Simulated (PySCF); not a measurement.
Gas-phase reaction: SiH + 2 C3H8 + HCO → (CH3)3SiOH + C4H8 (1-butene)

Method: PySCF energies (xtb for GFN2) plus ideal-gas RRHO corrections (1 bar). S°(298 K) at PBE0/def2-TZVP differs from the NASA 1993 table for C4H8 (1-butene) (-15 J/mol/K); whether the harmonic model or the table's entry is off was not settled. † marks an energy on the PBE0/def2-TZVP geometry and frequencies; other levels use their own. CCSD(T) freezes the core. 6-31G* has spherical d functions here. Open shells (unrestricted): SiH (multiplicity 2, electronic degeneracy 4), HCO (multiplicity 2); the rest are closed-shell singlets. GFN2 has no spin-polarisation term. Spin-orbit splitting is ignored; it lowers the true energy and changes the entropy of SiH. B3LYP is the form with VWN-RPA correlation. CCSD(T) isn't extrapolated to the basis-set limit. The harmonic model lacks anharmonicity and excited electronic states, which grow with temperature; levels with a mode under 35 cm⁻¹ are left out. Internal rotation in C3H8, (CH3)3SiOH, C4H8 (1-butene) is treated as a harmonic vibration of one conformer, which makes the entropy rough.

```
level               ΔE electronic, kJ  ΔH°(298 K), kJ  ΔS°(298 K), J/K  ΔG°(2000 K), kJ
------------------  -----------------  --------------  ---------------  ---------------
B3LYP/6-31G*                     -595            -578             -295              -46
B3LYP/def2-TZVP†                 -644            -627             -295              -96
BLYP/def2-TZVP†                  -612            -596             -295              -65
CCSD(T)/def2-SVP†                -597            -580             -295              -50
GFN2-xTB                         -628            -610             -280             -108
M06-2X/def2-TZVP†                -707            -690             -295             -159
PBE0/def2-SVP†                   -646            -629             -295              -98
ωB97X-V/def2-TZVP†               -694            -677             -295             -146
```
ΔH° is lowest at M06-2X/def2-TZVP† and highest at B3LYP/6-31G*. No reference value is set beside these.
